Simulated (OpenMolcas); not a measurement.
# P2H2 (phosphanylidenephosphane): a chain of runs

Wanted: the energy (UHF/STO-3G), then a single-point energy (CASSCF(4,4)/STO-3G), then the energy (CASPT2(4,4)/STO-3G), then a single-point energy (SC-NEVPT2(4,4)/STO-3G), then a single-point energy (MRCI(4,4)/STO-3G) of P2H2 (phosphanylidenephosphane). 

The calculation is run with OpenMolcas 26.06.

3 further runs of the same task are left out: 1 that didn't finish, 2 set aside as unsound or not needed.

## (1) Starting point

P2H2 has 4 atoms, charge 0, and is taken as a singlet. SMILES: `P=P`. The P2–H4 distance was set to 2.455 Å, away from the relaxed value. At this shape a bond of the SMILES string is far longer than usual.

Bond lengths: P1–P2 2.016 Å, P1–H3 1.403 Å. Angles: P2–P1–H3 94.8°.

## (2) A single-point energy at UHF/STO-3G (run 1)

Input file step1.input:

```
* H2P2 Hartree-Fock

&GATEWAY
 BasLib=$CurrDir
 Coord
 4
 angstrom
 P        0.771894      -1.051718       0.774683
 P        0.820684       0.955452       0.598073
 H        1.833524      -1.115658       1.689653
 H       -1.037310       1.067660      -1.003410
 Basis=STO-3G
 Group=NoSym

&SEWARD

&SCF
 UHF
 Scramble=0.25
 PrOrbitals=1 1
```

The basis set STO-3G is read from a file made from the Basis Set Exchange's data (not shown).

Run with:

```bash
$ export MOLCAS_MEM=1860
$ pymolcas step1.input > step1.log
```

Standard output:

```text
--- Start Module: gateway ---
[...]
--- Stop Module: gateway /rc=_RC_ALL_IS_WELL_ ---
--- Start Module: seward ---
[...]
      Basis functions           20
--- Stop Module: seward /rc=_RC_ALL_IS_WELL_ ---
--- Start Module: scf ---
[...]
       Convergence after  40 Iterations
[...]
::    Total SCF energy                               -674.8374739308
[...]
      Total spin, S                                     0.8738685050
[...]
      Total electronic charge=   32.000000
      Total            charge=   -0.000000
[...]
      Dipole Moment (debye):
      Origin of the operator (angstrom)=    0.7837   -0.0474    0.6756
                   X=  4.0774E-01               Y=  8.9801E-02               Z=  3.3897E-01           Total=  5.3779E-01
      Quadrupole Moment (debye*angstrom):
[...]
--- Stop Module: scf /rc=_RC_ALL_IS_WELL_ ---
[...]
```

It took 2.3 s on 1 thread of Arm Neoverse V1, shared host; peak memory 0.37 GiB.

## (3) The energy at CASSCF(4,4)/STO-3G (run 2)

Input file step2.inp:

```
&GATEWAY
  BasLib
  $CurrDir
  Coord
  4
  angstrom
  P        0.771894      -1.051718       0.774683
  P        0.820684       0.955452       0.598073
  H        1.833524      -1.115658       1.689653
  H       -1.037310       1.067660      -1.003410
  Basis
  STO-3G
  Group
  NoSym

&SEWARD

&RASSCF
  FileOrb
  $CurrDir/step1.UnaOrb
  Spin
  1
  Nactel
  4 0 0
  Inactive
  14
  Ras2
  4
  OrbListing
  Nothing
```

The basis set STO-3G is read from a file made from the Basis Set Exchange's data (not shown).

Run with:

```bash
$ export MOLCAS_MEM=1860
$ pymolcas step2.inp > step2.log
```

Standard output:

```text
--- Start Module: gateway ---
[...]
--- Stop Module: gateway /rc=_RC_ALL_IS_WELL_ ---
--- Start Module: seward ---
[...]
      Basis functions           20
--- Stop Module: seward /rc=_RC_ALL_IS_WELL_ ---
--- Start Module: rasscf ---
[...]
      Number of active orbitals                  4
[...]
      Spin quantum number                      0.0
[...]
      Active orbitals                            4
[...]
      Number of CSFs                            20
[...]
      Number of root(s) required                 1
[...]
      Convergence after  8 iterations
[...]
      printout of CI-coefficients larger than  0.05 for root  1
      energy=    -674.869597
      conf/sym  1111     Coeff  Weight
             1  2200  -0.82145 0.67478
             6  2020   0.43125 0.18597
            10  udud  -0.13342 0.01780
            14  0202   0.30360 0.09217
            20  0022  -0.16361 0.02677
      Natural orbitals and occupation numbers for root  1
      sym 1:   1.741797   1.554177   0.445853   0.258173
      ************************************************************************************************************************
      *                                                    Final results                                                     *
[...]
::    RASSCF root number  1 Total energy:   -674.86959732
[...]
      Total electronic charge=   32.000000
      Total            charge=   -0.000000
[...]
      Dipole Moment (debye):
      Origin of the operator (angstrom)=    0.7837   -0.0474    0.6756
                   X=  4.7910E-01               Y=  6.3700E-02               Z=  4.0288E-01           Total=  6.2921E-01
      Quadrupole Moment (debye*angstrom):
[...]
--- Stop Module: rasscf /rc=_RC_ALL_IS_WELL_ ---
[...]
```

It took 1.6 s on 1 thread of Arm Neoverse V1, shared host; peak memory 0.37 GiB.

## (4) The energy at CASPT2(4,4)/STO-3G (run 3)

Input file step3.input:

```
&GATEWAY
  BasLib=$CurrDir
  Coord
  4
  angstrom
  P        0.771894      -1.051718       0.774683
  P        0.820684       0.955452       0.598073
  H        1.833524      -1.115658       1.689653
  H       -1.037310       1.067660      -1.003410
  Basis=STO-3G
  Group=NoSym

&SEWARD

&RASSCF
  FileOrb=$CurrDir/step2.RasOrb
  Spin=1
  Nactel=4 0 0
  Inactive=14
  Ras2=4
  OrbListing=Nothing

&CASPT2
  Imaginary=0.1
  Frozen=10
```

The basis set STO-3G is read from a file made from the Basis Set Exchange's data (not shown).

Run with:

```bash
$ export MOLCAS_MEM=1860
$ pymolcas step3.input > step3.log
```

Standard output:

```text
--- Start Module: gateway ---
[...]
--- Stop Module: gateway /rc=_RC_ALL_IS_WELL_ ---
[...]
      Basis functions           20
[...]
--- Start Module: rasscf ---
[...]
      Number of active orbitals                  4
[...]
      Spin quantum number                      0.0
[...]
      Active orbitals                            4
[...]
      Number of CSFs                            20
[...]
      Number of root(s) required                 1
[...]
      Convergence after  4 iterations
[...]
      printout of CI-coefficients larger than  0.05 for root  1
      energy=    -674.869597
      conf/sym  1111     Coeff  Weight
             1  2200  -0.82145 0.67478
             6  2020   0.43125 0.18597
            10  udud  -0.13342 0.01780
            14  0202   0.30360 0.09217
            20  0022  -0.16361 0.02677
      Natural orbitals and occupation numbers for root  1
      sym 1:   1.741797   1.554177   0.445853   0.258173
      ************************************************************************************************************************
      *                                                    Final results                                                     *
[...]
::    RASSCF root number  1 Total energy:   -674.86959732
[...]
      Total electronic charge=   32.000000
      Total            charge=   -0.000000
[...]
      Dipole Moment (debye):
      Origin of the operator (angstrom)=    0.7837   -0.0474    0.6756
                   X=  4.7912E-01               Y=  6.3696E-02               Z=  4.0289E-01           Total=  6.2923E-01
      Quadrupole Moment (debye*angstrom):
[...]
--- Stop Module: rasscf /rc=_RC_ALL_IS_WELL_ ---
--- Start Module: caspt2 ---
[...]
 ###    WARNING: User changed nr of frozen orbitals.                         ###
 ###############################################################################
[...]
      E2 (Variational):          -0.0451747198
      Total energy:            -674.9147720435
[...]
      Reference weight:           0.97025
[...]
::    CASPT2 Root  1     Total energy:   -674.91477204
[...]
--- Stop Module: caspt2 /rc=_RC_ALL_IS_WELL_ ---
[...]
```

Run time: 1.7 s. Hardware: 1 thread of Arm Neoverse V1, shared host; peak memory 0.37 GiB.

## (5) The energy at SC-NEVPT2(4,4)/STO-3G (run 4)

Input file step4.input:

```
* H2P2 NEVPT2

&GATEWAY
  BasLib=$CurrDir
  Coord
  4
  angstrom
  P        0.771894      -1.051718       0.774683
  P        0.820684       0.955452       0.598073
  H        1.833524      -1.115658       1.689653
  H       -1.037310       1.067660      -1.003410
  Basis=STO-3G
  Group=NoSym

&SEWARD

&RASSCF
  FileOrb=$CurrDir/step2.RasOrb
  Spin=1
  Nactel=4 0 0
  Inactive=14
  Ras2=4
  OrbListing=Nothing

&CASPT2
  SC-NEVPT2
  Frozen=10
```

The basis set STO-3G is read from a file made from the Basis Set Exchange's data (not shown).

Run with:

```bash
$ export MOLCAS_MEM=1860
$ pymolcas step4.input > step4.log
```

Standard output:

```text
--- Start Module: gateway ---
[...]
--- Stop Module: gateway /rc=_RC_ALL_IS_WELL_ ---
[...]
      Basis functions           20
[...]
--- Start Module: rasscf ---
[...]
      Number of active orbitals                  4
[...]
      Spin quantum number                      0.0
[...]
      Active orbitals                            4
[...]
      Number of CSFs                            20
[...]
      Number of root(s) required                 1
[...]
      Convergence after  4 iterations
[...]
      printout of CI-coefficients larger than  0.05 for root  1
      energy=    -674.869597
      conf/sym  1111     Coeff  Weight
             1  2200  -0.82145 0.67478
             6  2020   0.43125 0.18597
            10  udud  -0.13342 0.01780
            14  0202   0.30360 0.09217
            20  0022  -0.16361 0.02677
      Natural orbitals and occupation numbers for root  1
      sym 1:   1.741797   1.554177   0.445853   0.258173
      ************************************************************************************************************************
      *                                                    Final results                                                     *
[...]
::    RASSCF root number  1 Total energy:   -674.86959732
[...]
      Total electronic charge=   32.000000
      Total            charge=   -0.000000
[...]
      Dipole Moment (debye):
      Origin of the operator (angstrom)=    0.7837   -0.0474    0.6756
                   X=  4.7912E-01               Y=  6.3696E-02               Z=  4.0289E-01           Total=  6.2923E-01
      Quadrupole Moment (debye*angstrom):
[...]
--- Stop Module: rasscf /rc=_RC_ALL_IS_WELL_ ---
--- Start Module: caspt2 ---
[...]
 ###    WARNING: User changed nr of frozen orbitals.                         ###
 ###############################################################################
[...]
      E2 (Variational):          -0.0441004186
[...]
      E2 (Variational):          -0.0439508901
      Total energy:            -674.9135482138
[...]
      Reference weight:           0.97198
[...]
::    SC-NEVPT2 Root  1     Total energy:   -674.91354821
[...]
--- Stop Module: caspt2 /rc=_RC_ALL_IS_WELL_ ---
[...]
```

Wall time 1.7 s (1 thread of Arm Neoverse V1, shared host); peak memory 0.37 GiB.

## (6) A single-point energy at MRCI(4,4)/STO-3G (run 5)

Input file step5.inp:

```
>>> EXPORT MOLCAS_PRINT=2

&GATEWAY
  BasLib=$CurrDir
  Coord
  4
  angstrom
  P        0.771894      -1.051718       0.774683
  P        0.820684       0.955452       0.598073
  H        1.833524      -1.115658       1.689653
  H       -1.037310       1.067660      -1.003410
  Basis=STO-3G
  Group=NoSym

&SEWARD

&RASSCF
  FileOrb=$CurrDir/step2.RasOrb
  Spin=1
  Nactel=4 0 0
  Inactive=14
  Ras2=4
  OrbListing=Nothing

&MOTRA
  LumOrb
  Frozen=10

&GUGA
  Electrons=12
  Spin=1
  Inactive=4
  Active=4
  CIAll=1

&MRCI
  SDCI
```

The basis set STO-3G is read from a file made from the Basis Set Exchange's data (not shown).

Run with:

```bash
$ export MOLCAS_MEM=1860
$ pymolcas step5.inp > step5.log
```

Standard output:

```text
--- Start Module: gateway ---
[...]
--- Stop Module: gateway /rc=_RC_ALL_IS_WELL_ ---
[...]
      Basis functions           20
[...]
      Number of active orbitals                  4
[...]
      Spin quantum number                      0.0
[...]
      Active orbitals                            4
[...]
      Number of CSFs                            20
[...]
      Number of root(s) required                 1
[...]
      Convergence after  4 iterations
[...]
      printout of CI-coefficients larger than  0.05 for root  1
      energy=    -674.869597
      conf/sym  1111     Coeff  Weight
             1  2200  -0.82145 0.67478
             6  2020   0.43125 0.18597
            10  udud  -0.13342 0.01780
            14  0202   0.30360 0.09217
            20  0022  -0.16361 0.02677
      Natural orbitals and occupation numbers for root  1
      sym 1:   1.741797   1.554177   0.445853   0.258173
      ************************************************************************************************************************
      *                                                    Final results                                                     *
[...]
::    RASSCF root number  1 Total energy:   -674.86959732
[...]
      Dipole Moment (debye):
      Origin of the operator (angstrom)=    0.7837   -0.0474    0.6756
                   X=  4.7912E-01               Y=  6.3696E-02               Z=  4.0289E-01           Total=  6.2923E-01
      Quadrupole Moment (debye*angstrom):
[...]
      *** WARNING: Default frozen orbitals is overwritten by user input.
      *** Default values:  10
[...]
--- Start Module: guga ---
[...]
--- Stop Module: guga /rc=_RC_ALL_IS_WELL_ ---
--- Start Module: mrci ---
[...]
       (But an ACPF correction will be computed)
       USE THE DEFAULT ACPF G-VALUE GFAC=  0.16666666666666666
[...]
                      CI ENERGY:  -674.92856812
[...]
                ACPF CORRECTION:    -0.00271364
[...]
      Total electronic charge=   32.000000
      Total            charge=   -0.000000
[...]
     ACPF CORRECTION:     -0.00271364
[...]
  CI State   1     Total energy:   -674.92856812     QDav:     -0.00328661     QACPF:     -0.00271364
[...]
--- Stop Module: mrci /rc=_RC_ALL_IS_WELL_ ---
[...]
```

Run time: 2.1 s. Hardware: 1 thread of Arm Neoverse V1, shared host; peak memory 0.37 GiB.

## (7) Results

```
                                                    quantity          value
                             run 1, UHF/STO-3G: total energy  -674.83747 Eh
                            run 1, UHF/STO-3G: dipole moment         0.54 D
                              run 1, UHF/STO-3G: HOMO energy       -5.97 eV
                              run 1, UHF/STO-3G: LUMO energy        6.95 eV
                            run 1, UHF/STO-3G: HOMO–LUMO gap       12.93 eV
                                     run 1, UHF/STO-3G: ⟨S²⟩          1.638
                     run 2, CASSCF(4,4)/STO-3G: total energy  -674.86960 Eh
   run 2, CASSCF(4,4)/STO-3G: dipole moment (CASSCF density)         0.63 D
                     run 3, CASPT2(4,4)/STO-3G: total energy  -674.91477 Eh
   run 3, CASPT2(4,4)/STO-3G: dipole moment (CASSCF density)         0.63 D
                  run 4, SC-NEVPT2(4,4)/STO-3G: total energy  -674.91355 Eh
run 4, SC-NEVPT2(4,4)/STO-3G: dipole moment (CASSCF density)         0.63 D
                       run 5, MRCI(4,4)/STO-3G: total energy  -674.92857 Eh
     run 5, MRCI(4,4)/STO-3G: dipole moment (CASSCF density)         0.63 D
```

⟨S²⟩ (run 1, UHF/STO-3G) is 1.64 where a pure singlet has 0.00: the reference is spin-contaminated. Mulliken charges (run 2, CASSCF(4,4)/STO-3G) run from -0.13 on H3 to +0.11 on P1; they depend strongly on the basis. Mulliken charges (run 3, CASPT2(4,4)/STO-3G) of the CASSCF density run from -0.13 on H3 to +0.11 on P1; they depend strongly on the basis. Mulliken charges (run 4, SC-NEVPT2(4,4)/STO-3G) of the CASSCF density run from -0.13 on H3 to +0.11 on P1.
